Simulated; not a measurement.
**BH3+ (doublet): trial inputs and their diagnosis at distance B1–H2 = 1.770 Å**

2 inputs are run for BH3+ (doublet) as typed; the log has to tell whether the result can be used and what must change.

Computed with an electronic-structure code, Gaussian basis. Level: the settings change from run to run.

8 further runs of the same task are left out: 5 that didn't finish, 3 set aside as unsound or not needed.

## 1. What is computed

The geometry derives from a PBE0/def2-TZVP stationary point (not a proven minimum). One bond is set to the value named and the two fragments are kept rigid.

4 atoms, charge 1, spin multiplicity 2.

Atoms are counted from 1 here; the program's logs count them from 0.

Bond lengths: B1–H3 1.174 Å, B1–H4 1.276 Å. Angles: H3–B1–H4 145.8°.

## 2. Attempt 1

The input, in.yaml:

```yaml
crystal:
  periodic: [false, false, false]
  atoms:
    - {symbol: B, position_ang: [0.000000, -0.020256, 0.097905]}
    - {symbol: H, position_ang: [0.000000, 0.975561, -1.365395]}
    - {symbol: H, position_ang: [0.000000, -0.020256, 1.272119]}
    - {symbol: H, position_ang: [0.000000, -0.738040, -0.956841]}
basis:
  gaussian: {orbitals: def2-mTZVP}
total_charge: 1
magnetization: {spin_polarized: false, initial_magnetization: 1}
correlation: {active_space: {window: {electrons: 3, orbitals: 3}, places: [1, 2]}}
```

Run with:

```
dft run in.yaml --threads 1 --pin off --events-out ev --progress --plain --max-ram 2393MiB
```

What it wrote:

```text
Error: invalid value for `correlation.active_space`: name one of window, places and ras
```

It took 0.03 s on 1 thread of AMD EPYC 7R43, shared host.

**Diagnosis.** The run was refused. The active space is defined twice. Fix: keep one definition.

## 3. Attempt 2

The input, in.yaml:

```yaml
crystal:
  periodic: [false, false, false]
  atoms:
    - {symbol: B, position_ang: [0.000000, -0.020256, 0.097905]}
    - {symbol: H, position_ang: [0.000000, 0.975561, -1.365395]}
    - {symbol: H, position_ang: [0.000000, -0.020256, 1.272119]}
    - {symbol: H, position_ang: [0.000000, -0.738040, -0.956841]}
basis:
  gaussian: {orbitals: 6-31G, point_charges: [{charge: -0.50, position_ang: [3.618, -0.490, 0.265]}]}
total_charge: 1
magnetization: {spin_polarized: true, initial_magnetization: 1}
hamiltonian: {pseudopotentials: {relativity: none}}
correlation: {method: mp2, electrons: valence}
accuracy: high
charge: 1
output: {forces: true}
```

Same command.

What it wrote:

```text
Error: YAML parse error: error: line 15 column 1: unknown field `charge`, expected one of crystal, accuracy, basis, kpoints, hamiltonian, magnetization, projection, total_charge, correlation, batch, efield, external_charges, scf, relax, neb, saddle, md, ramp, phonons, dielectric, real_time, elastic, magnetic_configurations, gw, evaluate, workflow, output, checkpoint, execution
  --> <input>:15:1
   |
13 | correlation: {method: mp2, electrons: valence}
14 | accuracy: high
15 | charge: 1
   | ^ unknown field `charge`, expected one of crystal, accuracy, basis, kpoints, hamiltonian, magnetization, projection, total_charge, correlation, batch, efield, external_charges, scf, relax, neb, saddle, md, ramp, phonons, dielectric, real_time, elastic, magnetic_configurations, gw, evaluate, workflow, output, checkpoint, execution
16 | output: {forces: true}
   |
```

Wall time 0.03 s (1 thread of AMD EPYC 7R43, shared host).

What is wrong: The run was refused. The input holds a key that the program doesn't read here. To mend it, remove it or spell it as the reference does.

## 4. How the runs ended

| attempt | level | ended | cause | time |
| --- | --- | --- | --- | --- |
| 1 | CASSCF(3,3)/def2-mTZVP | refused | the active space is defined twice | 0.03 s |
| 2 | MP2 on UHF/6-31G | refused | the input holds a key that the program doesn't read here | 0.03 s |

2 refused.
